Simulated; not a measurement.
The input, for the program:

```yaml
crystal:
  periodic: [false, false, false]
  atoms:
    - {symbol: Cl, position_ang: [0.017539, -0.372733, 1.703409]}
    - {symbol: Si, position_ang: [0.019119, 0.850411, 0.036379]}
    - {symbol: P, position_ang: [-0.080618, -0.331858, -1.912861]}
    - {symbol: H, position_ang: [1.327734, -0.387755, -2.147109]}
basis:
  gaussian: {orbitals: cc-pVDZ}
magnetization: {spin_polarized: false, initial_magnetization: 5}
correlation: {method: ccsd_t, electrons: outside_noble_gas}
accuracy: high
```

```sh
$ dft run in.yaml --threads 1 --pin off --events-out ev --progress --plain --max-ram 2393MiB
```

The program prints:

```
1268 factors; integrals over basis functions are off by at most 3.8e-9 eV
mean field evaluation 1: about -29644.0239 eV, gradient 1.4e1 eV
mean field evaluation 2: about -29644.0958 eV, gradient 1.4e1 eV
mean field evaluation 4: about -29646.3739 eV, gradient 3.6e0 eV
mean field evaluation 8: about -29646.6832 eV, gradient 6.0e-1 eV
mean field evaluation 16: about -29646.7301 eV, gradient 3.6e-3 eV
mean field evaluation 32: about -29646.7005 eV, gradient 4.6e-1 eV
mean field evaluation 64: about -29646.7301 eV, gradient 8.0e-7 eV
mean field evaluation 96: about -29645.9625 eV, gradient 4.4e0 eV
mean field evaluation 128: about -29646.7298 eV, gradient 7.1e-2 eV
mean field evaluation 160: about -29646.7298 eV, gradient 8.9e-2 eV
...
cycle  34  -8.58345641 eV  change    2.0e-8 eV  update   3.3e-8
cycle  35  -8.58345640 eV  change    4.9e-9 eV  update   2.1e-8
cycle  36  -8.58345640 eV  change    1.8e-9 eV  update   1.6e-8
cycle  37  -8.58345640 eV  change    2.1e-9 eV  update   1.0e-8
cycle  38  -8.58345640 eV  change    1.6e-9 eV  update   6.6e-9
cycle  39  -8.58345640 eV  change    1.3e-9 eV  update   5.1e-9
cycle  40  -8.58345640 eV  change  -1.0e-10 eV  update   4.1e-9
cycle  41  -8.58345640 eV  change   -1.8e-9 eV  update   3.4e-9
cycle  42  -8.58345640 eV  change   -1.4e-9 eV  update   2.3e-9
cycle  43  -8.58345640 eV  change  -3.5e-10 eV  update   1.4e-9
perturbative correction -0.24373303 eV, -0.0089570238 hartree
Total energy: -29655.55731176 eV, -1089.8216299485 hartree
```

Ran on 1 thread of Arm Neoverse V2, shared host: 36 s wall, 0.25 GiB peak host memory.
